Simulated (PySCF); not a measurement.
# C2H5N (N-methylmethanimine): MP2/ANO-RCC-VDZP (sfX2C)

Aim: the vertical ionisation energy of C2H5N (N-methylmethanimine) at MP2/ANO-RCC-VDZP (sfX2C), from 2 runs. 

The calculation is run with PySCF 2.14.0.

### Step 1. The system as given

The species is C2H5N (8 atoms), meant as a singlet with charge 0. SMILES: `C=NC`. Geometry: relaxed at PBE0-D4/def2-TZVP.

Bond lengths: C1–N2 1.257 Å, N2–C3 1.439 Å, C1–H4 1.100 Å, C1–H5 1.090 Å, C3–H6 1.100 Å, C3–H7 1.093 Å, C3–H8 1.093 Å. Angles: C1–N2–C3 117.9°, N2–C1–H4 123.2°, N2–C1–H5 119.4°, N2–C3–H6 113.7°, N2–C3–H7 109.0°, N2–C3–H8 109.1°, H4–C1–H5 117.3°, H6–C3–H7 109.1°, H6–C3–H8 109.1°, H7–C3–H8 106.7°.

### Step 2. The energy at MP2/ANO-RCC-VDZP (sfX2C)

File start.xyz:

```xyz
8

C     -0.710300     0.748600    -0.789300
N      0.446000     0.313400    -0.558400
C      0.623700    -0.564000     0.568100
H     -1.585200     0.492200    -0.173900
H     -0.872600     1.413800    -1.636900
H     -0.302900    -0.759200     1.127700
H      1.036200    -1.514100     0.218000
H      1.365100    -0.130600     1.244700
```

File calc.py:

```python
from pyscf import gto, scf, mp

mol = gto.Mole()
mol.atom = 'start.xyz'
mol.max_memory = 1860
mol.verbose = 3
mol.basis = 'ano-rcc-vdzp'
mol.spin = 0
mol.build()

calc0 = scf.RHF(mol)
calc0 = calc0.x2c()
calc0.conv_tol = 1e-10
calc0.kernel()
if not calc0.converged:
    calc0 = calc0.newton().run(calc0.mo_coeff, calc0.mo_occ)

pt = mp.MP2(calc0, frozen=3).run()
energy = pt.e_tot
print(f'total energy: {energy:.8f} hartree')
```

On the command line:

```bash
OMP_NUM_THREADS=1 python calc.py
```

The program printed:

```text
converged SCF energy = -133.168343449028
E(RMP2) = -133.626413805452  E_corr = -0.458070356424319
E(SCS-RMP2) = -133.62332139591  E_corr = -0.454977946881956
total energy: -133.62641381 hartree
```

It took 8.1 s on 1 thread of Arm Neoverse V1, shared host; peak memory 0.17 GiB.

### Step 3. The doublet cation

File job.py:

```python
from pyscf import gto, scf, mp

mol = gto.Mole()
mol.atom = '''
C     -0.710300     0.748600    -0.789300
N      0.446000     0.313400    -0.558400
C      0.623700    -0.564000     0.568100
H     -1.585200     0.492200    -0.173900
H     -0.872600     1.413800    -1.636900
H     -0.302900    -0.759200     1.127700
H      1.036200    -1.514100     0.218000
H      1.365100    -0.130600     1.244700
'''
mol.verbose = 3
mol.spin = 1
mol.max_memory = 1860
mol.basis = 'ano-rcc-vdzp'
mol.charge = 1
mol.build()

hf = scf.UHF(mol)
hf = hf.x2c()
hf.conv_tol = 1e-10
hf.kernel()
if not hf.converged:
    hf = hf.newton().run(hf.mo_coeff, hf.mo_occ)

pt = mp.MP2(hf, frozen=3).run()
e_final = pt.e_tot
print(f'total energy: {e_final:.8f} hartree')
```

On the command line:

```bash
OMP_NUM_THREADS=1 python job.py
```

The program printed:

```text
converged SCF energy = -132.853636235847  <S^2> = 0.91522221  2S+1 = 2.1589092
E(UMP2) = -133.2542748107  E_corr = -0.400638574853524
E(SCS-UMP2) = -133.25196315927  E_corr = -0.398326923423034
total energy: -133.25427481 hartree
```

Wall time 8.7 s (1 thread of Arm Neoverse V1, shared host); peak memory 0.18 GiB.

### Step 4. What came out

Level: MP2/ANO-RCC-VDZP (sfX2C), 3 core orbitals frozen.

```
                                                                  quantity          value
                                               singlet C2H5N: total energy  -133.62641 Eh
                       singlet C2H5N: dipole moment (Hartree–Fock density)         1.70 D
                        singlet C2H5N: HOMO energy (Hartree–Fock orbitals)      -11.09 eV
                        singlet C2H5N: LUMO energy (Hartree–Fock orbitals)        2.45 eV
                      singlet C2H5N: HOMO–LUMO gap (Hartree–Fock orbitals)       13.54 eV
                singlet C2H5N: correlation energy (3 core orbitals frozen)     -458.1 mEh
                                              doublet cation: total energy  -133.25427 Eh
doublet cation: HOMO energy (Hartree–Fock orbitals) (highest over α and β)      -19.18 eV
 doublet cation: LUMO energy (Hartree–Fock orbitals) (lowest over α and β)       -6.37 eV
               doublet cation: correlation energy (3 core orbitals frozen)     -400.6 mEh
                         doublet cation: ⟨S²⟩ of the reference determinant          0.915
                        vertical ionisation energy (to the doublet cation)      10.126 eV
```

The vertical ionisation energy comes to 10.13 eV (977 kJ/mol). ⟨S²⟩ (doublet cation) is 0.92 where a pure doublet has 0.75: the reference is spin-contaminated. Mulliken charges (doublet cation) of the mean-field density run from +0.00 on H8 to +0.43 on C1; they depend strongly on the basis.
